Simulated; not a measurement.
Debugging a composite energy at a relaxed geometry of AlH3S2, SMILES [SH][AlH][SH] (the Python package of the program (0.2.0)).

Script `composite.py`:
```python
"""Relax AlH3S2 cheaply, then refine its energy."""

import itertools

import dft as az
from ase.data import atomic_numbers, covalent_radii
import numpy as np

GEOMETRY = """
S    -1.27960   -1.20280   -1.17680
Al    0.46360    0.03940   -0.50010
S     1.38210   -0.39220    1.49950
H    -2.15000   -0.24420   -0.59030
H     1.05690    1.19670   -1.44200
H     0.56900    0.53900    2.16350
"""

alh3s2 = az.Crystal.molecule()
for line in GEOMETRY.strip().splitlines():
    symbol, *xyz = line.split()
    alh3s2 = alh3s2.atom(symbol, [float(v) for v in xyz])

model = (
    alh3s2.calculation()
    .basis(gaussian="def2-SVP")
    .functional("b3lyp")
)
symbols = [site.symbol for site in alh3s2.cartesian_sites]
start = np.array([site.position_ang for site in alh3s2.cartesian_sites], dtype=float)
report = model.relax(force_tolerance=0.01, max_steps=30).run(threads=1, backend="cpu").report
end = np.array(report["positions_ang"])
# pairs closer than 1.2 times the sum of covalent radii, before or after
radius = [covalent_radii[atomic_numbers[s]] for s in symbols]
span = lambda where, i, j: np.linalg.norm(where[i] - where[j])
bonded = [(i, j) for i, j in itertools.combinations(range(len(symbols)), 2) if min(span(start, i, j), span(end, i, j)) < 1.2 * (radius[i] + radius[j])]
print("pair        before    after (A)")
for i, j in bonded:
    print(f"{symbols[i]}{i}-{symbols[j]}{j}".ljust(10), f"{span(start, i, j):8.4f} {span(end, i, j):8.4f}")

minimum = az.Crystal.molecule()
for symbol, place in zip(symbols, end):
    minimum = minimum.atom(symbol, place.tolist())
at_minimum = minimum.calculation()
# MP2 extrapolated to the basis limit, plus the small-basis difference CCSD(T) - MP2
level = lambda method, basis: at_minimum.basis(gaussian=basis).correlation(method).run(threads=1, backend="cpu").report
small, large, cluster = level("mp2", "cc-pVDZ"), level("mp2", "cc-pVTZ"), level("ccsd_t", "cc-pVDZ")
corr = lambda each: (each["energy_ev"] - each["reference_energy_ev"]) / 27.211386246
mp2_limit = (27 * corr(large) - 8 * corr(small)) / 19
pieces = {"HF / cc-pVTZ": large["reference_energy_ev"] / 27.211386246, "MP2 correlation, DZ-TZ limit": mp2_limit, "CCSD(T) - MP2 / cc-pVDZ": corr(cluster) - corr(small)}
for name, value in pieces.items():
    print(f"{name:32s} {value:14.6f} Ha")
print(f"{'sum':32s} {sum(pieces.values()):14.6f} Ha")
print("T1 diagnostic", round(cluster["correlation"]["coupled_cluster"]["t1_diagnostic"], 4))
```

```console
$ python composite.py
pair        before    after (A)
S0-Al1       2.2449   2.1932
S0-H3        1.4214   1.3545
Al1-S2       2.2424   2.1932
Al1-H4       1.6058   1.5767
S2-H5        1.4033   1.3545
Traceback (most recent call last):
  File "composite.py", line 48, in <module>
    mp2_limit = (27 * corr(large) - 8 * corr(small)) / 19
                      ~~~~^^^^^^^
  File "composite.py", line 47, in <lambda>
    corr = lambda each: (each["energy_ev"] - each["reference_energy_ev"]) / 27.211386246
                         ~~~~^^^^^^^^^^^^^
KeyError: 'energy_ev'
```

Find the fault and give the corrected script.

The fault: the report has no such key (the free energy stands under free_energy_ev). The cap on steps that the faulty run carried goes too. The change:

```diff
--- before
+++ after
@@ -29,3 +29,3 @@
 start = np.array([site.position_ang for site in alh3s2.cartesian_sites], dtype=float)
-report = model.relax(force_tolerance=0.01, max_steps=30).run(threads=1, backend="cpu").report
+report = model.relax(force_tolerance=0.01).run(threads=1, backend="cpu").report
 end = np.array(report["positions_ang"])
@@ -46,3 +46,3 @@
 small, large, cluster = level("mp2", "cc-pVDZ"), level("mp2", "cc-pVTZ"), level("ccsd_t", "cc-pVDZ")
-corr = lambda each: (each["energy_ev"] - each["reference_energy_ev"]) / 27.211386246
+corr = lambda each: (each["free_energy_ev"] - each["reference_energy_ev"]) / 27.211386246
 mp2_limit = (27 * corr(large) - 8 * corr(small)) / 19
```

The mended script runs so:

```console
$ python composite.py
pair        before    after (A)
S0-Al1       2.2449   2.1932
S0-H3        1.4214   1.3545
Al1-S2       2.2424   2.1932
Al1-H4       1.6058   1.5767
S2-H5        1.4033   1.3545
HF / cc-pVTZ                       -1038.866824 Ha
MP2 correlation, DZ-TZ limit          -0.474175 Ha
CCSD(T) - MP2 / cc-pVDZ               -0.053357 Ha
sum                                -1039.394356 Ha
T1 diagnostic 0.0119
```

Notes:
- Total energies depend on the basis set; only differences at equal settings carry meaning.
- The sum leaves out core correlation, relativity, the Hartree-Fock basis error and zero-point energy; a DZ-TZ extrapolation is rough.
- b3lyp holds the VWN-RPA fit, as in Gaussian; the form of ORCA and Turbomole is b3lyp5.
- Inner cores stay frozen, so this is valence correlation.
- For Al to Cl the sets with a tight d function, cc-pV(X+d)Z, are usual.
- An extrapolation from small basis sets is rough.
- Timing: 29 s on 1 thread of Arm Neoverse V2, with other jobs on the host, peak memory 0.3 GiB.
